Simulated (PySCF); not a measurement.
**Predicted spectroscopic data**

No solvent, fast rotation and ring inversion assumed for equivalent nuclei, no relativistic terms, one conformer. PBE0/pcSseg-1 with gauge-including orbitals; structure optimised with GFN2-xTB; PySCF 2.14.0 with density-fitted response routines.

Shifts are taken against calculated references (same method and geometry level): ¹H (σ = 31.72 ppm) and ¹³C (σ = 186.93 ppm) against TMS. Where no couplings were computed, multiplicities follow the n + 1 count of equivalent neighbours, and m marks all less simple cases (inequivalent or close neighbours, rings, F or P nearby). Shifts are as computed. Against solution values, carbons near 30 ppm lie about +3 ppm off and those near 130 ppm about +5 ppm. Of 1211 compounds with measured shifts, 218 miss one by over three times the rms of a fit or turn the order of signals round; such compounds aren't used in these exercises.

Compound 1 (C6H8). ¹H NMR (600 MHz, computed): δ 1.93 (s, 3H), 1.25 (m, 1H), 0.63 (m, 2H), 0.52 (m, 2H). ¹³C{¹H} NMR (computed): δ 89.6, 77.1, 10.6, 4.8, 2.4. Structure: `InChI=1S/C6H8/c1-2-3-6-4-5-6/h6H,4-5H2,1H3`.

Compound 2 (C6H8). ¹H NMR (600 MHz, computed): δ 6.30 (m, 1H), 5.68 (m, 1H), 2.89 (d, 1H), 2.58 (m, 2H), 1.08 (t, 3H). ¹³C{¹H} NMR (computed): δ 158.5 (CH), 113.8 (CH), 92.5 (CH), 84.7 (C), 29.6 (CH2), 15.9 (CH3). Structure: `CC/C=C\C#C`.

Of two timed runs behind this (PBE0/pcSseg-1 NMR shielding; inputs of 14 atoms), the shorter needed 21 s of wall time and the longer 22 s, on one thread of Arm Neoverse N1 or Intel Xeon at 2.6 GHz. The hosts were shared with other jobs, which can slow a run.
